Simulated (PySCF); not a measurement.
Isomers of C4H12N2, mass 88.100 u with the commonest isotopes. Level of theory: PBE0-D3(BJ)/def2-SVP geometry optimisation, gas phase in PySCF. One conformer each, none proved a minimum here; rigid rotors.

Question: Order these by dipole moment, largest first.
A. `[CH3:1][N:2]([CH3:3])[CH2:4][CH2:5][NH2:6]` with C1–N2–C4–C5 -159°, N2–C4–C5–N6 56°, C4–C5–N6–H 66° and -47°
B. `[CH3:1][CH2:2][C@H:3]([NH2:4])[CH2:5][NH2:6]` with C1–C2–C3–N4 -55°, C2–C3–N4–H -46° and 70°, C2–C3–C5–N6 72°, C3–C5–N6–H 77° and -167° (1,2-butanediamine)
C. `[CH3:1][CH:2]([CH2:3][NH2:4])[CH2:5][NH2:6]` with C1–C2–C3–N4 60°, C2–C3–N4–H -174° and 68°, C1–C2–C5–N6 -59°, C2–C5–N6–H -56° and 62°

Answer: A (1.77 D), C (1.60 D), B (0.21 D).

Question: Order these by rotational constant C, smallest first.
A. `[CH3:1][CH2:2][C@H:3]([NH2:4])[CH2:5][NH2:6]` with C1–C2–C3–N4 -55°, C2–C3–N4–H -46° and 70°, C2–C3–C5–N6 72°, C3–C5–N6–H 77° and -167°
B. `[CH3:1][N:2]([CH3:3])[CH2:4][CH2:5][NH2:6]` with C1–N2–C4–C5 -159°, N2–C4–C5–N6 56°, C4–C5–N6–H 66° and -47°
C. `[CH3:1][CH:2]([CH2:3][NH2:4])[CH2:5][NH2:6]` with C1–C2–C3–N4 60°, C2–C3–N4–H -174° and 68°, C1–C2–C5–N6 -59°, C2–C5–N6–H -56° and 62°

Answer: C (1634 MHz), A (1907 MHz), B (1988 MHz).

Question: Order these by out-of-plane moment Σ m c² = (Ia + Ib − Ic)/2, smallest first.
A. `[CH3:1][N:2]([CH3:3])[CH2:4][CH2:5][NH2:6]` with C1–N2–C4–C5 -159°, N2–C4–C5–N6 56°, C4–C5–N6–H 66° and -47°
B. `[CH3:1][CH2:2][C@H:3]([NH2:4])[CH2:5][NH2:6]` with C1–C2–C3–N4 -55°, C2–C3–N4–H -46° and 70°, C2–C3–C5–N6 72°, C3–C5–N6–H 77° and -167°
C. `[CH3:1][CH:2]([CH2:3][NH2:4])[CH2:5][NH2:6]` with C1–C2–C3–N4 60°, C2–C3–N4–H -174° and 68°, C1–C2–C5–N6 -59°, C2–C5–N6–H -56° and 62°

Answer: C (14.80 u·Å²), B (27.44 u·Å²), A (33.30 u·Å²).

```tsv
SMILES	point group	Ia (u·Å²)	Ib (u·Å²)	Ic (u·Å²)	κ	μa (D)	μb (D)	μc (D)
CC(CN)CN	–	72.87	266.06	309.34	-0.90	1.27	0.39	0.89
CC[C@H](N)CN	C1	86.97	232.97	265.06	-0.87	0.17	0.09	0.07
CN(C)CCN	C1	87.71	233.14	254.26	-0.90	1.51	0.76	0.54
```

Run times: 3 timed runs behind this (PBE0-D3(BJ)/def2-SVP geometry optimisation; inputs of 18 atoms) took 28 to 36 s of wall time each, on one thread (processor not recorded).
